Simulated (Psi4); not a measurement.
# HSE06/aug-cc-pVDZ run of BH5S (B(H2S)H3)

What is the energy change on altering one bond length of BH5S (B(H2S)H3) at HSE06/aug-cc-pVDZ? 

The results are computed with Psi4 1.11.

2 further runs of the same task are left out: 2 set aside as unsound or not needed.

## Step 1: Starting point

BH5S has 7 atoms, charge 0, and is taken as a singlet. SMILES: `[H]B([H])([H])<-S`. The shape is that of a GFN2-xTB optimisation.

Bond lengths: B1–S2 2.040 Å, S2–H3 1.336 Å, S2–H4 1.337 Å, B1–H5 1.181 Å, B1–H6 1.184 Å, B1–H7 1.181 Å. Angles: B1–S2–H3 98.0°, B1–S2–H4 98.0°, S2–B1–H5 102.5°, S2–B1–H6 103.4°, S2–B1–H7 102.5°, H3–S2–H4 92.0°, H5–B1–H6 115.4°, H5–B1–H7 114.9°, H6–B1–H7 115.4°.

## Step 2: The energy at HSE06/aug-cc-pVDZ

The input, bh5s.py:

```python
import psi4

psi4.set_memory('1600 MB')
psi4.set_num_threads(1)
psi4.set_output_file('output.dat', False)

molecule = psi4.geometry("""
0 1
B
S 1 2.039579
H 2 1.336236 1 97.95821
H 2 1.33664 3 92.02581 1 -98.38156
H 1 1.1812 2 102.46215 3 73.76692
H 1 1.183559 5 115.43934 2 111.53479
H 1 1.181105 5 114.9222 6 138.1561
symmetry c1
""")

options = {'basis': 'aug-cc-pVDZ', 'puream': True, 'e_convergence': 1e-09, 'd_convergence': 1e-08, 'scf_type': 'pk', 'dft_radial_points': 99, 'dft_spherical_points': 590}
psi4.set_options(options)

e, wfn = psi4.energy("hse06", return_wfn=True)
psi4.oeprop(wfn, "MAYER_INDICES", "QUADRUPOLE", "WIBERG_LOWDIN_INDICES")
print(f'hse06 energy: {e:.10f} Eh')
```

Started as:

```
$ python bh5s.py
```

output.dat:

```text
Psi4 1.11 release

   => Loading Basis Set <=

    Name: AUG-CC-PVDZ
    Role: ORBITAL
    Keyword: BASIS

         ---------------------------------------------------------
                                   SCF
                              RKS Reference
                        1 Threads,   1525 MiB Core
         ---------------------------------------------------------

  ==> Geometry <==

    Molecular point group: c1
    Full point group: C1

    Geometry (in Angstrom), charge = 0, multiplicity = 1:

       Center              X                  Y                   Z               Mass
    ------------   -----------------  -----------------  -----------------  -----------------
         B           -0.027552412803     0.026053463309    -1.434904645033    11.009305360000
         S           -0.027552412803     0.026053463309     0.604674354967    31.972071174400
         H           -0.027552412803    -1.297313667947     0.789677283617     1.007825032230
         H            1.293984860768     0.099806400807     0.790970432152     1.007825032230
         H           -1.134939877651    -0.296365773383    -1.689801248597     1.007825032230
         H            0.808289666224    -0.766064381412    -1.708271148987     1.007825032230
         H            0.235263620868     1.148818248780    -1.690513701946     1.007825032230

  Running in c1 symmetry.

  Rotational constants: A =      2.26968  B =      0.35170  C =      0.34953 [cm^-1]
  Rotational constants: A =  68043.31882  B =  10543.62732  C =  10478.68066 [MHz]
  Nuclear repulsion =   54.189532850123619

  Charge       = 0
  Multiplicity = 1
  Electrons    = 26
  Nalpha       = 13
  Nbeta        = 13

  ==> Algorithm <==

  SCF Algorithm Type is PK.
  DIIS enabled.
  MOM disabled.
  Fractional occupation disabled.
  Guess Type is SAD.
  Energy threshold   = 1.00e-09
  Density threshold  = 1.00e-08
  Integral threshold = 1.00e-12

  ==> Primary Basis <==

  Basis Set: AUG-CC-PVDZ
    Blend: AUG-CC-PVDZ
    Number of shells: 45
    Number of basis functions: 95
    Number of Cartesian functions: 99
    Spherical Harmonics?: true
    Max angular momentum: 2

  ==> DFT Potential <==

   => LibXC <=

    Version 7.1.2

   => Composite Functional: HSE06 <=

    HSE06 Hyb-GGA Exchange-Correlation Functional

    Deriv               =              1
    GGA                 =           TRUE
    Meta                =          FALSE

    Exchange Hybrid     =           TRUE
    MP2 Hybrid          =          FALSE

   => Exchange Functionals <=

    1.0000   short-range part of the PBE (default w=0 gives PBEh) [omega = 0.1100]
    -0.2500   short-range part of the PBE (default w=0 gives PBEh) [omega = 0.1100]

   => Exact (HF) Exchange <=

    -0.2500            HF,LR [omega = 0.1100]
    0.2500               HF

   => Correlation Functionals <=

    1.0000   Perdew, Burke & Ernzerhof

   => LibXC Density Thresholds  <==

    XC_HYB_GGA_XC_HSE06:  1.00E-15

   => Molecular Quadrature <=

    Radial Scheme          =       TREUTLER
    Pruning Scheme         =           NONE
    Nuclear Scheme         =       TREUTLER

    Blocking Scheme        =         OCTREE
    BS radius alpha        =              1
    Pruning alpha          =              1
    Radial Points          =             99
    Spherical Points       =            590
    Total Points           =         393448
    Total Blocks           =           2828
    Max Points             =            256
    Max Functions          =             95
    Weights Tolerance      =       1.00E-15

  ==> Integral Setup <==

  Using in-core PK algorithm.
   Calculation information:
      Number of atoms:                   7
      Number of AO shells:              45
      Number of primitives:            113
      Number of atomic orbitals:        99
      Number of basis functions:        95

      Integral cutoff                 1.00e-12
      Number of threads:                 1

  Performing in-core PK
  Using 31197240 doubles for integral storage.
  We computed 536130 shell quartets total.
  Whereas there are 536130 unique shell quartets.

  Computing range-separated integrals for PK
  We computed 536130 wK shell quartets total.
  Whereas there are 536130 wK unique shell quartets.

  ==> DiskJK: Disk-Based J/K Matrices <==

    J tasked:                  Yes
    K tasked:                  Yes
    wK tasked:                 Yes
    Omega:               1.100E-01
    Memory [MiB]:              621
    Schwarz Cutoff:          1E-12

  Cached 33.3% of DFT collocation blocks in 0.350 [GiB].

  Minimum eigenvalue in the overlap matrix is 6.2967209946E-05.
  Reciprocal condition number of the overlap matrix is 6.3700348248E-06.
    Using symmetric orthogonalization.

  ==> Pre-Iterations <==

  SCF Guess: Superposition of Atomic Densities via on-the-fly atomic UHF (no occupation information).

   -------------------------
    Irrep   Nso     Nmo
   -------------------------
     A         95      95
   -------------------------
    Total      95      95
   -------------------------

  ==> Iterations <==

                        Total Energy        Delta E     RMS |[F,P]|

   @RKS iter SAD:  -425.48177387595524   -4.25482e+02   0.00000e+00
   @RKS iter   1:  -425.62092131692458   -1.39147e-01   5.87474e-03 DIIS/ADIIS
   @RKS iter   2:  -425.56449985358836    5.64215e-02   6.16554e-03 DIIS/ADIIS
   @RKS iter   3:  -425.85324385951861   -2.88744e-01   5.07717e-04 DIIS/ADIIS
   @RKS iter   4:  -425.85474102810144   -1.49717e-03   1.88472e-04 DIIS/ADIIS
   @RKS iter   5:  -425.85495757003969   -2.16542e-04   1.46483e-05 DIIS
   @RKS iter   6:  -425.85495855319255   -9.83153e-07   7.97741e-06 DIIS
   @RKS iter   7:  -425.85495881762347   -2.64431e-07   1.00300e-06 DIIS
   @RKS iter   8:  -425.85495884676465   -2.91412e-08   2.45241e-07 DIIS
   @RKS iter   9:  -425.85495884714868   -3.84034e-10   5.43277e-08 DIIS
   @RKS iter  10:  -425.85495884717159   -2.29079e-11   4.47791e-09 DIIS
  Energy and wave function converged.

  ==> Post-Iterations <==

   Electrons on quadrature grid:
      Ntotal   =   26.0000008863 ; deviation = 8.863e-07

    Orbital Energies [Eh]
    ---------------------

    Doubly Occupied:

       1A    -89.106306     2A     -8.066323     3A     -6.718070
       4A     -6.001260     5A     -5.998758     6A     -5.993825
       7A     -0.817070     8A     -0.509512     9A     -0.494448
      10A     -0.416489    11A     -0.327158    12A     -0.301360
      13A     -0.292876

    Virtual:

      14A     -0.037340    15A     -0.026942    16A      0.003816
      17A      0.023460    18A      0.026518    19A      0.037716
      20A      0.051966    21A      0.052316    22A      0.057809
      23A      0.067431    24A      0.075174    25A      0.085778
      26A      0.114015    27A      0.115422    28A      0.125397
      29A      0.141036    30A      0.141374    31A      0.157349
      32A      0.191562    33A      0.196967    34A      0.223393
      35A      0.234679    36A      0.266029    37A      0.267250
      38A      0.287913    39A      0.316270    40A      0.329016
      41A      0.347146    42A      0.348877    43A      0.357803
      44A      0.382249    45A      0.396888    46A      0.412330
      47A      0.417509    48A      0.429356    49A      0.443159
      50A      0.445612    51A      0.481451    52A      0.514501
      53A      0.520903    54A      0.535128    55A      0.558996
      56A      0.570568    57A      0.578174    58A      0.668083
      59A      0.693602    60A      0.698515    61A      0.726028
      62A      0.773164    63A      0.789865    64A      0.837705
      65A      0.892798    66A      0.957729    67A      0.969793
      68A      0.977569    69A      1.007040    70A      1.033172
      71A      1.038840    72A      1.069578    73A      1.076702
      74A      1.096485    75A      1.207409    76A      1.231708
      77A      1.345004    78A      1.483695    79A      1.523242
      80A      1.527760    81A      1.580530    82A      1.613619
      83A      1.620545    84A      1.748935    85A      1.780202
      86A      1.883670    87A      1.913289    88A      1.941711
      89A      2.095958    90A      2.143672    91A      2.201702
      92A      2.232442    93A      2.365621    94A      2.369522
      95A      2.437774

    Final Occupation by Irrep:
              A
    DOCC [    13 ]
    NA   [    13 ]
    NB   [    13 ]

  @RKS Final Energy:  -425.85495884717159

   => Energetics <=

    Nuclear Repulsion Energy =             54.1895328501236193
    One-Electron Energy =                -692.7292122399072696
    Two-Electron Energy =                 236.8476993284352830
    DFT Exchange-Correlation Energy =     -24.1629787858233485
    Empirical Dispersion Energy =           0.0000000000000000
    VV10 Nonlocal Energy =                  0.0000000000000000
    Total Energy =                       -425.8549588471716447

Computation Completed

Properties will be evaluated at   0.000000,   0.000000,   0.000000 [a0]

Properties computed using the SCF density matrix

 Multipole Moments:

 ------------------------------------------------------------------------------------
     Multipole            Electronic (a.u.)      Nuclear  (a.u.)        Total (a.u.)
 ------------------------------------------------------------------------------------

 L = 1.  Multiply by 2.5417464519 to convert [e a0] to [Debye]
 Dipole X            :         -0.7705663            1.1271181            0.3565517
 Dipole Y            :          0.7287553           -1.0657988           -0.3370435
 Dipole Z            :          3.2896957           -1.9042240            1.3854718
 Magnitude           :                                                    1.4697821

 ------------------------------------------------------------------------------------

	total time  =         63 seconds =       1.05 minutes

Properties will be evaluated at   0.000000,   0.000000,   0.000000 [a0]
OEProp: No title given, name of density matrix used for the following properties is 'SCF density'

 Multipole Moments:

 ------------------------------------------------------------------------------------
     Multipole            Electronic (a.u.)      Nuclear  (a.u.)        Total (a.u.)
 ------------------------------------------------------------------------------------

 L = 1.  Multiply by 2.5417464519 to convert [e a0] to [Debye]
 Dipole X            :         -0.7705663            1.1271181            0.3565517
 Dipole Y            :          0.7287553           -1.0657988           -0.3370435
 Dipole Z            :          3.2896957           -1.9042240            1.3854718
 Magnitude           :                                                    1.4697821

 L = 2.  Multiply by 1.3450342976 to convert [e a0^2] to [Debye ang]
 Quadrupole XX       :        -29.5801414           13.1696139          -16.4105275
 Quadrupole XY       :         -0.0587048            0.4901218            0.4314170
 Quadrupole XZ       :         -3.0230127            3.8288472            0.8058345
 Quadrupole YY       :        -29.5816584           13.2190435          -16.3626150
 Quadrupole YZ       :          2.8574691           -3.6175697           -0.7601005
 Quadrupole ZZ       :       -113.1149947           92.9388674          -20.1761273
 Traceless XX        :         27.8454568          -26.6062277            1.2392291
 Traceless YY        :         27.8439397          -26.5567981            1.2871417
 Traceless ZZ        :        -55.6893965           53.1630258           -2.5263707

 ------------------------------------------------------------------------------------

  Mayer Bond Indices:

  Irrep: 1 Size: 7 x 7

                 1                   2                   3                   4                   5

    1     0.00000000000000     0.33995643206904    -0.01277812118603    -0.01274354223551     0.57823878094373
    2     0.33995643206904     0.00000000000000     0.96748374377955     0.96734263472686     0.09167956489015
    3    -0.01277812118603     0.96748374377955     0.00000000000000    -0.00379654959591    -0.00918385878585
    4    -0.01274354223551     0.96734263472686    -0.00379654959591     0.00000000000000     0.00693609692407
    5     0.57823878094373     0.09167956489015    -0.00918385878585     0.00693609692407     0.00000000000000
    6     0.45457507743477     0.04618673854610    -0.00682986652129    -0.00687414617931     0.03797105730405
    7     0.57722603605607     0.09161537243063     0.00695028385560    -0.00919772944877     0.02879872978589

                 6                   7

    1     0.45457507743477     0.57722603605607
    2     0.04618673854610     0.09161537243063
    3    -0.00682986652129     0.00695028385560
    4    -0.00687414617931    -0.00919772944877
    5     0.03797105730405     0.02879872978589
    6     0.00000000000000     0.03786386516025
    7     0.03786386516025     0.00000000000000

  Atomic Valences:

 #  #
 Irrep: 1
      1:    1.924474663082068
      2:    2.504264486442323
      3:    0.941845631546079
      4:    0.941666764191425
      5:    0.734440371062049
      6:    0.562892725744573
      7:    0.733256557839660

  Wiberg Bond Indices using Orthogonal Lowdin Orbitals:

  Irrep: 1 Size: 7 x 7

                 1                   2                   3                   4                   5

    1     0.00000000000000     1.14977612840551     0.15436890667869     0.15419525293261     0.91306353868182
    2     1.14977612840551     0.00000000000000     1.24433179959591     1.24398772965830     0.17396672118827
    3     0.15436890667869     1.24433179959591     0.00000000000000     0.16924105693326     0.01413233676367
    4     0.15419525293261     1.24398772965830     0.16924105693326     0.00000000000000     0.01761403063954
    5     0.91306353868182     0.17396672118827     0.01413233676367     0.01761403063954     0.00000000000000
    6     0.90926774231566     0.17220267719013     0.01772732080108     0.01765042608001     0.17844326820052
    7     0.91316550666455     0.17385538706877     0.01760429213529     0.01411675348855     0.18149784716723

                 6                   7

    1     0.90926774231566     0.91316550666455
    2     0.17220267719013     0.17385538706877
    3     0.01772732080108     0.01760429213529
    4     0.01765042608001     0.01411675348855
    5     0.17844326820052     0.18149784716723
    6     0.00000000000000     0.17852575466946
    7     0.17852575466946     0.00000000000000

  Atomic Valences:

 #  #
 Irrep: 1
      1:    4.193837075678840
      2:    4.158120443106871
      3:    1.617405712907891
      4:    1.616805249732260
      5:    1.478717742641034
      6:    1.473817189256857
      7:    1.478765541193843
```

Standard output:

```text
hse06 energy: -425.8549588472 Eh
```

Wall time 65 s (1 thread of Intel Xeon Platinum 8488C (Sapphire Rapids), shared host); peak memory 0.9 GiB.

(Continued in part 2 of 2.)
